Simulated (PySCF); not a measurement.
# The first ionisation energy along the halogens

All values are computed (PySCF 2.14, energy differences of UHF-based or UKS calculations, no spin-orbit coupling). Values in eV. The last column holds reference values (NIST; (s) semi-empirical, (t) theoretical, else measured). Unmarked ones compare directly (S terms, centres of terms, or small fine structure); those marked * lie between the lowest fine-structure levels and include a spin-orbit shift.

| element | configurations | UHF | LDA | PBE | PBE0 | r2SCAN | MP2 (valence) | reference |
| --- | --- | --- | --- | --- | --- | --- | --- | --- |
| F (aug-cc-pV5Z, non-relativistic) | [He] 2s2 2p5 → [He] 2s2 2p4 | 15.651 | 17.957 | 17.653 | 17.442 | 17.536 | 17.438 | 17.427 |
| Cl (aug-cc-pV(5+d)Z, non-relativistic) | [Ne] 3s2 3p5 → [Ne] 3s2 3p4 | 11.764 | 13.202 | 12.969 | 12.953 | 12.994 | 12.914 | 12.974 |
| Br (aug-cc-pV5Z-PP with ECP10MDF, ECP) | [Ar] 3d10 4s2 4p5 → [Ar] 3d10 4s2 4p4 | 10.707 | 12.027 | 11.751 | 11.763 | 11.826 | 11.719 | 11.844 |
| At (aug-cc-pV5Z-PP with ECP60MDF, ECP) | [Xe] 4f14 5d10 6s2 6p5 → [Xe] 4f14 5d10 6s2 6p4 | 8.972 | 10.258 | 9.949 | 9.960 | 9.922 | 9.836 | 9.318 * |

Problem. Fill in the row of I (aug-cc-pV5Z-PP with ECP28MDF, ECP) ([Kr] 4d10 5s2 5p5 → [Kr] 4d10 5s2 5p4).

Solution. UHF 9.536; LDA 10.788; PBE 10.500; PBE0 10.523; r2SCAN 10.527; MP2 (valence) 10.435; reference 10.519 (eV).

For At a determinant mixes LS terms or the coupling is close to jj, so these rows are model values.

"Valence" correlates the outer s and p shells and, in groups 3 to 12 and the f block, the outer d or f shell, open or full, or the next shell where the ion has no valence electron left; the wider scheme adds the next inner shell.
